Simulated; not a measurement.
## Molecular dynamics of CO + H2S

input.yaml

```yaml
crystal:
  periodic: [false, false, false]
  atoms:
    - { symbol: S, position_ang: [0.533744, 0.181536, -1.967003] }
    - { symbol: H, position_ang: [-0.742152, -0.242681, -2.206565] }
    - { symbol: H, position_ang: [0.344424, 0.118025, -0.61367] }
    - { symbol: C, position_ang: [-0.006364, -0.005907, 1.825133] }
    - { symbol: O, position_ang: [-0.129652, -0.050872, 2.962205] }
basis:
  gaussian: { orbitals: cc-pVDZ }
hamiltonian:
  xc: pbe
  dispersion: d4
md:
  timestep: 0.5
  n_steps: 166
  ensemble: nvt_langevin
  temperature: 100.0
  initial_velocities: maxwell_boltzmann
  seed: 896627
  friction: 0.01
scf:
  lower_state_search: "off"
```

Run as:

```bash
$ dft run input.yaml --threads 1 --pin off --max-ram 2048MiB --backend cpu --events-out ev --progress --plain --runs-dir out
```

It starts from a relaxed structure.

Output, in part (one step line in 6, the closing report, with atoms numbered from 0):

```
md step     0: t =     0.00 fs  T =    80.0 K  F+E_penalty+E_count = -13943.41043681 eV  E_kin = 0.051704 eV  (14 SCF iters)
md step     6: t =     3.00 fs  T =    46.1 K  F+E_penalty+E_count = -13943.39075744 eV  E_kin = 0.029779 eV  (13 SCF iters)
md step    12: t =     6.00 fs  T =    51.1 K  F+E_penalty+E_count = -13943.39965334 eV  E_kin = 0.033002 eV  (20 SCF iters)
md step    18: t =     9.00 fs  T =    44.9 K  F+E_penalty+E_count = -13943.39578560 eV  E_kin = 0.029008 eV  (13 SCF iters)
md step    24: t =    12.00 fs  T =    61.6 K  F+E_penalty+E_count = -13943.40036984 eV  E_kin = 0.039843 eV  (20 SCF iters)
md step    30: t =    15.00 fs  T =    66.1 K  F+E_penalty+E_count = -13943.40201249 eV  E_kin = 0.042748 eV  (13 SCF iters)
md step    36: t =    18.00 fs  T =    55.8 K  F+E_penalty+E_count = -13943.39298045 eV  E_kin = 0.036034 eV  (13 SCF iters)
md step    42: t =    21.00 fs  T =    67.1 K  F+E_penalty+E_count = -13943.40136040 eV  E_kin = 0.043344 eV  (20 SCF iters)
md step    48: t =    24.00 fs  T =    57.2 K  F+E_penalty+E_count = -13943.39754818 eV  E_kin = 0.036956 eV  (12 SCF iters)
md step    54: t =    27.00 fs  T =    85.9 K  F+E_penalty+E_count = -13943.40461364 eV  E_kin = 0.055529 eV  (13 SCF iters)
md step    60: t =    30.00 fs  T =    86.0 K  F+E_penalty+E_count = -13943.39727580 eV  E_kin = 0.055568 eV  (12 SCF iters)
md step    66: t =    33.00 fs  T =    90.7 K  F+E_penalty+E_count = -13943.39834233 eV  E_kin = 0.058640 eV  (13 SCF iters)
md step    72: t =    36.00 fs  T =    93.6 K  F+E_penalty+E_count = -13943.39403980 eV  E_kin = 0.060499 eV  (13 SCF iters)
md step    78: t =    39.00 fs  T =   102.2 K  F+E_penalty+E_count = -13943.40230154 eV  E_kin = 0.066033 eV  (13 SCF iters)
md step    84: t =    42.00 fs  T =   110.2 K  F+E_penalty+E_count = -13943.40010341 eV  E_kin = 0.071231 eV  (13 SCF iters)
md step    90: t =    45.00 fs  T =    77.0 K  F+E_penalty+E_count = -13943.39721327 eV  E_kin = 0.049795 eV  (13 SCF iters)
md step    96: t =    48.00 fs  T =    84.7 K  F+E_penalty+E_count = -13943.39882859 eV  E_kin = 0.054751 eV  (13 SCF iters)
md step   102: t =    51.00 fs  T =    91.0 K  F+E_penalty+E_count = -13943.40305023 eV  E_kin = 0.058792 eV  (19 SCF iters)
md step   108: t =    54.00 fs  T =    76.5 K  F+E_penalty+E_count = -13943.39973644 eV  E_kin = 0.049414 eV  (13 SCF iters)
md step   114: t =    57.00 fs  T =    97.2 K  F+E_penalty+E_count = -13943.40453424 eV  E_kin = 0.062818 eV  (20 SCF iters)
md step   120: t =    60.00 fs  T =    88.1 K  F+E_penalty+E_count = -13943.39483462 eV  E_kin = 0.056965 eV  (20 SCF iters)
md step   126: t =    63.00 fs  T =    90.9 K  F+E_penalty+E_count = -13943.40191162 eV  E_kin = 0.058720 eV  (20 SCF iters)
md step   132: t =    66.00 fs  T =    78.0 K  F+E_penalty+E_count = -13943.39691196 eV  E_kin = 0.050404 eV  (20 SCF iters)
md step   138: t =    69.00 fs  T =    63.4 K  F+E_penalty+E_count = -13943.39124236 eV  E_kin = 0.040961 eV  (20 SCF iters)
md step   144: t =    72.00 fs  T =    68.0 K  F+E_penalty+E_count = -13943.39043044 eV  E_kin = 0.043948 eV  (20 SCF iters)
md step   150: t =    75.00 fs  T =    53.8 K  F+E_penalty+E_count = -13943.38662102 eV  E_kin = 0.034747 eV  (20 SCF iters)
md step   156: t =    78.00 fs  T =    63.2 K  F+E_penalty+E_count = -13943.38802872 eV  E_kin = 0.040869 eV  (20 SCF iters)
md step   162: t =    81.00 fs  T =    42.0 K  F+E_penalty+E_count = -13943.37636411 eV  E_kin = 0.027127 eV  (13 SCF iters)
md step   166: t =    83.00 fs  T =    68.3 K  F+E_penalty+E_count = -13943.39589565 eV  E_kin = 0.044168 eV  (20 SCF iters)
Total energy: -13943.39592021 eV, -512.4103488945 hartree
Atom 0 at     0.656552     0.108115    -1.935149 Å, force    -0.022972    -0.052268     0.266126 eV/Å
Atom 1 at    -0.517691    -0.410664    -2.408043 Å, force     0.027405     0.001362     0.124457 eV/Å
Atom 2 at     0.346202    -0.156650    -0.613697 Å, force    -0.001281     0.071184    -0.375184 eV/Å
Atom 3 at    -0.141510    -0.006933     1.864167 Å, force    -0.230576    -0.065220     0.678880 eV/Å
Atom 4 at    -0.487634    -0.048918     2.961333 Å, force     0.227423     0.044942    -0.694280 eV/Å
Dipole moment:    -0.238187    -0.108258     0.264786 e Å
```

The run went to its last step. The mean temperature of the second half is 24 % below the set value. A run of 0.083 ps of so small a system gives no equilibrium averages.

The same pairs are bonded in the first frame and the last. Pairs count as bonded within 1.25 times the sum of covalent radii (0.12 Å more for H–H).

Last frame:

```xyz
5
Properties=species:S:1:pos:R:3
S 0.657 0.108 -1.935
H -0.518 -0.411 -2.408
H 0.346 -0.157 -0.614
C -0.141 -0.007 1.864
O -0.488 -0.049 2.961
```

Time of the run: 71 s on 1 thread of AMD EPYC 7B13 (Zen 3), with other jobs on the host, peak memory 0.1 GiB.
